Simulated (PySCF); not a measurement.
# doublet [BHO2]+: levels of theory compared

Wanted: a comparison of 6 runs (UBHLYP/def2-TZVPP, UM06-2X/def2-TZVPP, UM06-L/def2-TZVPP, UPBE0/def2-TZVPP, UTPSS/def2-TZVPP, UCCSD(T)/def2-TZVPP) of doublet [BHO2]+. Input form: a Python script.

The calculation is run with PySCF 2.14.0.

**1. The system as given**

[BHO2]+ has 4 atoms, charge +1, and is taken as a doublet. SMILES of the parent species: `O=BO`. The coordinates come from a PBE0-D4/def2-TZVP relaxation. That shape belongs to the parent species and isn't relaxed for this state.

Bond lengths: O1–B2 1.210 Å, B2–O3 1.322 Å, O3–H4 0.960 Å. Angles: O1–B2–O3 177.5°, B2–O3–H4 117.0°.

**2. The energy at UBHLYP/def2-TZVPP (run 1)**

File input.xyz:

```xyz
4
BHO2
O     -1.555100     0.523500     0.428500
B     -0.423900     0.132000     0.248600
O      0.816700    -0.302000     0.108600
H      1.162300    -0.353500    -0.785700
```

File job.py:

```python
from pyscf import gto, dft

molecule = gto.M(
    atom='input.xyz',
    charge=1,
    spin=1,
    basis='def2-tzvpp',
    max_memory=1860,
    verbose=3,
)

calc0 = dft.UKS(molecule, xc='bhandhlyp')
calc0.conv_tol = 1e-10
calc0.grids.level = 5
calc0.kernel()
if not calc0.converged:
    calc0 = calc0.newton().run(calc0.mo_coeff, calc0.mo_occ)

etot = calc0.e_tot
print('E(%s) = %.9f' % ('BHLYP', etot))
```

The run is started by

```
$ OMP_NUM_THREADS=1 python job.py
```

The log of the run:

```text
converged SCF energy = -175.534581059002  <S^2> = 0.76272561  2S+1 = 2.0126854
E(BHLYP) = -175.534581059
```

Wall time 30 s (1 thread of Arm Neoverse V1, shared host); peak memory 0.54 GiB.

**3. A single-point energy at UM06-2X/def2-TZVPP (run 2)**

File mol.xyz:

```xyz
4
BHO2
O     -1.555100     0.523500     0.428500
B     -0.423900     0.132000     0.248600
O      0.816700    -0.302000     0.108600
H      1.162300    -0.353500    -0.785700
```

File input.py:

```python
from pyscf import gto, dft

mol = gto.Mole()
mol.atom = 'mol.xyz'
mol.charge = 1
mol.verbose = 3
mol.spin = 1
mol.basis = 'def2-tzvpp'
mol.max_memory = 1860
mol.build()

mf = dft.UKS(mol)
mf.xc = 'm06-2x'
mf.grids.level = 5
mf.conv_tol = 1e-10
mf.kernel()
if not mf.converged:
    mf = mf.newton().run(mf.mo_coeff, mf.mo_occ)

e_tot = mf.e_tot
print('E(%s) = %.9f' % ('M06-2X', e_tot))
```

The run is started by

```
$ OMP_NUM_THREADS=1 python input.py
```

The log of the run:

```text
WARN: HOMO -0.476108956535441 >= LUMO -0.47610895653543

converged SCF energy = -175.542842639778  <S^2> = 0.76191087  2S+1 = 2.0118756
E(M06-2X) = -175.542842640
```

It took 91 s on 1 thread of Arm Neoverse V1, shared host; peak memory 0.6 GiB.

Runs 3 to 5 aren't shown in full; the table further down has their settings and results.

**4. A single-point energy at UCCSD(T)/def2-TZVPP (run 6)**

File run.py:

```python
from pyscf import gto, cc

mol = gto.Mole()
mol.atom = '''
O     -2.938713     0.989272     0.809748
B     -0.801055     0.249444     0.469786
O      1.543339    -0.570697     0.205224
H      2.196429    -0.668018    -1.484758
'''
mol.charge = 1
mol.unit = 'bohr'
mol.spin = 1
mol.verbose = 3
mol.max_memory = 1860
mol.basis = 'def2-tzvpp'
mol.build()

mf = mol.UHF()
mf.conv_tol = 1e-10
mf.kernel()
if not mf.converged:
    mf = mf.newton().run(mf.mo_coeff, mf.mo_occ)

mycc = cc.CCSD(mf, frozen=3)
mycc.kernel()
e_t = mycc.ccsd_t()
e_tot = mycc.e_tot + e_t
print('E(%s) = %.9f' % ('CCSD(T)', e_tot))
```

The run is started by

```
$ OMP_NUM_THREADS=1 python run.py
```

The log of the run:

```text
converged SCF energy = -174.765885333191  <S^2> = 0.75988441  2S+1 = 2.0098601
E(UCCSD) = -175.2672192389496  E_corr = -0.5013339057588292
UCCSD(T) correction = -0.018926226734055
E(CCSD(T)) = -175.286145466
```

Run time: 5.1 min. Hardware: 1 thread of Arm Neoverse V1, shared host; peak memory 5.2 GiB.

**5. Overview of the runs**

```tsv
run	level	integration grid	frozen core orbitals	energy (Eh)	HOMO energy (eV)	LUMO energy (eV)	⟨S²⟩	wall time
1	UBHLYP/def2-TZVPP	5	–	-175.534581	-20.81	-13.46	0.763	30 s
2	UM06-2X/def2-TZVPP	5	–	-175.542843	-20.98	-13.75	0.762	91 s
3	UM06-L/def2-TZVPP	5	–	-175.595390	-17.58	-15.95	0.762	64 s
4	UPBE0/def2-TZVPP	5	–	-175.416608	-19.31	-15.04	0.763	27 s
5	UTPSS/def2-TZVPP	5	–	-175.637613	-17.48	-16.18	0.758	65 s
6	UCCSD(T)/def2-TZVPP	–	3	-175.286145	-23.27	-8.96	0.760	5.1 min
```

**6. Outcome**

| quantity | value |
| --- | --- |
| run 6: total energy | -175.28615 Eh |
| run 6: HOMO energy (Hartree–Fock orbitals) (highest over α and β) | -23.27 eV |
| run 6: LUMO energy (Hartree–Fock orbitals) (lowest over α and β) | -8.96 eV |
| run 6: correlation energy (3 core orbitals frozen) | -520.3 mEh |
| run 6: (T) correction | -18.93 mEh |
| run 6: ⟨S²⟩ of the reference determinant | 0.760 |
| run 6: T1 diagnostic | 0.032 |

In words: Totals of different functionals can't be ranked against each other. All runs together took 9.7 min, the longest 5.1 min.
